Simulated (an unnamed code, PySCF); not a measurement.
Pulling on the C1–H3 bond in C2H4 (SMILES C=C) (multiplicity 1 held, fragments rigid). Energies count from the point at 1.083 Å.
Geometry at that point (charge 0, multiplicity 1):
```xyz
6

C     -0.6620    -0.0050    -0.0185
C      0.6620     0.0050     0.0185
H     -1.2392     0.9118    -0.0078
H     -1.2238    -0.9303    -0.0610
H      1.2392    -0.9118     0.0078
H      1.2238     0.9303     0.0610
```

R- and RO- levels are restricted; in cc, def2 and unpolarised 6-31G sets they are followed outwards from rest. Unrestricted levels (U-) break spin symmetry where that is lower. Active spaces are followed from a long bond inwards. Curves can end on different states.

Cores are frozen in the correlated methods. Rows in 3-21G, 6-31G* carry no dispersion term and start afresh at each structure (6-31G* with six Cartesian d functions).

Run with the unnamed code (Gaussian basis) for Hartree–Fock, density functionals and correlated methods; PySCF for 3-21G rows, 6-31G* rows. Values without a source in brackets are computed.

```tsv
level	energy at R = 3.467 Å (eV)
R-HF/3-21G	9.112
R-HF/6-31G*	8.895
U-HF/6-31G*	3.975
R-MP2/cc-pVTZ	[?]
R-CCSD(T)/cc-pVTZ	4.652
U-CCSD(T)/cc-pVTZ	5.169
FIC-NEVPT4(SD) on CASSCF(2,2)/cc-pVTZ	5.124
FIC-MRCISD on CASSCF(2,2)/cc-pVTZ	5.095
FIC-MRCISD+Q on CASSCF(2,2)/cc-pVTZ	5.125
```

At this length R-CCSD(T) (4.652 eV) lies well below the multireference levels (5.095 to 5.125 eV) because its triples correction overshoots: this is a failure of restricted coupled cluster on a breaking bond, not the bond's true energy.

### Question
Complete the blanks.

### Answer

- R-MP2/cc-pVTZ, energy at R = 3.467 Å (eV): 6.646

Doubts at one or more of the structures used: a restricted determinant that unrestricted orbitals would lower (R-HF/3-21G, R-HF/6-31G*, R-MP2/cc-pVTZ, R-CCSD(T)/cc-pVTZ); a spin-contaminated determinant (U-HF/6-31G*, U-CCSD(T)/cc-pVTZ); other coupled-cluster roots lie near (R-CCSD(T)/cc-pVTZ); T1 above 0.05 (R-CCSD(T)/cc-pVTZ).

The unnamed code is a program for electronic structure.
